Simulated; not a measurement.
Born–Oppenheimer molecular dynamics of CH$_{5}$O (7 atoms, charge 0, multiplicity 2). It starts from a rough guess of a transition structure, not a stationary point.

Method: UKS r2SCAN/6-31G.

| Property | Result |
| --- | --- |
| ensemble | NVE (velocity Verlet) |
| time step | 0.5 fs |
| steps asked | 150 |
| starting velocities drawn for | 600 K |
| seed | 772719 |

Frames 5 fs apart, positions in Å, forces in eV/Å.

Velocities at 10.0 fs (Å/ps):

```
H -51.24 -23.55 54.22
O 0.71 -5.37 -5.68
C 4.55 10.73 1.19
H -6.18 -7.13 -3.41
H 8.06 19.76 3.16
H -12.75 -5.11 5.07
H -3.38 -26.61 16.88
```

```xyz
7
Properties=species:S:1:pos:R:3:forces:R:3 time_fs=10.0 energy_less_start_eV=-0.161 T=850
H -1.333 -1.360 0.472 0.72 -0.19 2.50
O -0.005 -0.736 -0.522 0.17 0.16 -1.05
C 0.419 0.593 -0.296 0.92 0.35 -0.23
H -1.070 -1.433 1.274 -1.04 0.05 -1.95
H 1.058 0.607 0.593 0.10 0.31 0.15
H -0.370 1.348 -0.226 -0.30 -0.10 0.01
H 1.086 0.916 -1.159 -0.57 -0.58 0.58
7
Properties=species:S:1:pos:R:3:forces:R:3 time_fs=15.0 energy_less_start_eV=-0.317 T=1087
H -1.631 -1.482 0.753 0.51 0.00 0.67
O 0.001 -0.758 -0.555 0.56 1.30 0.28
C 0.441 0.640 -0.283 -0.87 -1.78 0.81
H -1.095 -1.480 1.302 -0.67 -0.07 -0.45
H 1.084 0.721 0.611 -0.28 -0.18 -0.07
H -0.432 1.308 -0.212 0.39 0.02 -0.31
H 1.081 0.788 -1.129 0.35 0.70 -0.94
7
Properties=species:S:1:pos:R:3:forces:R:3 time_fs=20.0 energy_less_start_eV=-0.224 T=946
H -1.857 -1.594 1.067 -2.21 -0.13 -0.96
O 0.016 -0.761 -0.584 0.70 1.64 0.89
C 0.453 0.655 -0.265 0.02 -1.97 -2.07
H -1.234 -1.555 1.356 2.16 0.12 1.02
H 1.064 0.799 0.628 0.05 -0.41 0.11
H -0.435 1.284 -0.262 0.02 0.33 -0.17
H 1.093 0.793 -1.209 -0.74 0.43 1.18
7
Properties=species:S:1:pos:R:3:forces:R:3 time_fs=25.0 energy_less_start_eV=-0.244 T=981
H -2.156 -1.713 1.400 2.79 0.29 0.07
O 0.040 -0.740 -0.602 0.43 1.27 0.74
C 0.459 0.632 -0.275 -1.42 -1.01 0.14
H -1.312 -1.627 1.407 -2.79 -0.29 -0.08
H 1.036 0.782 0.652 -0.21 -0.35 -0.20
H -0.414 1.312 -0.341 0.03 -0.31 0.39
H 1.013 0.913 -1.135 1.19 0.39 -1.06
7
Properties=species:S:1:pos:R:3:forces:R:3 time_fs=30.0 energy_less_start_eV=-0.446 T=1284
H -2.252 -1.812 1.764 0.07 0.01 -0.02
O 0.071 -0.701 -0.609 -0.20 -0.27 -0.25
C 0.447 0.592 -0.296 1.13 1.26 -1.22
H -1.595 -1.720 1.426 -0.05 0.00 0.00
H 0.977 0.690 0.652 0.10 0.12 0.20
H -0.401 1.291 -0.346 -0.45 -0.14 0.22
H 1.091 1.070 -1.150 -0.60 -0.98 1.06
7
Properties=species:S:1:pos:R:3:forces:R:3 time_fs=35.0 energy_less_start_eV=-0.362 T=1156
H -2.334 -1.904 2.058 -0.79 -0.16 0.97
O 0.098 -0.668 -0.620 -0.90 -2.87 -0.79
C 0.452 0.577 -0.332 -0.04 2.36 1.70
H -1.889 -1.818 1.511 0.82 0.17 -1.00
H 0.916 0.621 0.681 -0.31 0.21 -0.04
H -0.468 1.220 -0.290 0.21 -0.26 0.29
H 1.103 1.063 -1.015 1.02 0.55 -1.14
7
Properties=species:S:1:pos:R:3:forces:R:3 time_fs=40.0 energy_less_start_eV=-0.193 T=902
H -2.380 -1.995 2.386 0.56 0.28 -2.84
O 0.114 -0.673 -0.642 -0.13 -1.74 -0.72
C 0.463 0.605 -0.343 0.58 1.12 0.56
H -2.211 -1.912 1.554 -0.54 -0.27 2.82
H 0.813 0.606 0.708 0.45 0.15 0.03
H -0.503 1.120 -0.196 0.14 0.77 -0.50
H 1.229 1.105 -1.023 -1.06 -0.31 0.65
7
Properties=species:S:1:pos:R:3:forces:R:3 time_fs=45.0 energy_less_start_eV=-0.414 T=1234
H -2.382 -2.065 2.500 0.24 -0.05 0.90
O 0.127 -0.702 -0.674 0.43 0.66 -0.10
C 0.479 0.652 -0.337 -1.44 -1.43 1.50
H -2.572 -2.026 1.809 -0.23 0.06 -0.91
H 0.797 0.623 0.728 0.42 0.00 -0.28
H -0.494 1.168 -0.205 0.28 0.38 -0.60
H 1.205 1.126 -0.967 0.30 0.39 -0.52
7
Properties=species:S:1:pos:R:3:forces:R:3 time_fs=50.0 energy_less_start_eV=-0.395 T=1205
H -2.436 -2.140 2.628 0.27 -0.01 0.36
O 0.146 -0.724 -0.708 0.39 1.86 0.45
C 0.473 0.677 -0.308 0.09 -0.70 -1.25
H -2.880 -2.132 2.049 -0.27 0.01 -0.36
H 0.874 0.643 0.708 -0.10 -0.04 0.21
H -0.437 1.300 -0.335 -0.14 -0.42 0.28
H 1.201 1.194 -0.985 -0.24 -0.70 0.32
7
Properties=species:S:1:pos:R:3:forces:R:3 time_fs=55.0 energy_less_start_eV=-0.183 T=886
H -2.457 -2.209 2.710 -2.58 -0.12 -1.27
O 0.171 -0.717 -0.738 0.39 2.07 0.45
C 0.461 0.682 -0.290 0.24 -1.16 -0.95
H -3.220 -2.245 2.335 2.58 0.12 1.27
H 0.940 0.673 0.701 -0.44 0.15 -0.08
H -0.395 1.357 -0.430 -0.27 -0.39 0.55
H 1.192 1.138 -0.997 0.08 -0.68 0.03
7
Properties=species:S:1:pos:R:3:forces:R:3 time_fs=60.0 energy_less_start_eV=-0.427 T=1255
H -2.670 -2.289 2.709 1.75 0.15 0.01
O 0.202 -0.682 -0.761 -0.10 0.71 0.68
C 0.451 0.663 -0.289 0.10 -0.96 -0.92
H -3.368 -2.348 2.704 -1.75 -0.15 -0.01
H 0.922 0.733 0.694 -0.15 -0.18 0.24
H -0.408 1.332 -0.413 -0.05 -0.04 0.11
H 1.217 0.948 -1.024 0.20 0.48 -0.11
7
Properties=species:S:1:pos:R:3:forces:R:3 time_fs=65.0 energy_less_start_eV=-0.329 T=1103
H -2.854 -2.369 2.751 -0.27 -0.03 0.11
O 0.232 -0.637 -0.774 -0.57 -1.65 0.13
C 0.444 0.628 -0.304 0.92 1.09 -0.22
H -3.545 -2.450 3.029 0.27 0.03 -0.11
H 0.865 0.750 0.717 0.15 -0.43 -0.27
H -0.434 1.292 -0.372 0.23 0.16 -0.47
H 1.276 0.864 -1.063 -0.73 0.83 0.84
```

Of the whole run (75 fs, mean temperature of the second half 1069 K): The conserved energy stayed within 0.67 meV per atom of its start (net change -0.066 meV per atom), so the integration is sound. The system heated up, since it started high on the potential surface and ran downhill. A run of 0.075 ps of so small a system gives no equilibrium averages. Limits of this set-up: no polarisation functions.

Time of the run: 5.5 min on 1 thread of Arm Neoverse V1 (shared host), peak memory 0.12 GiB.
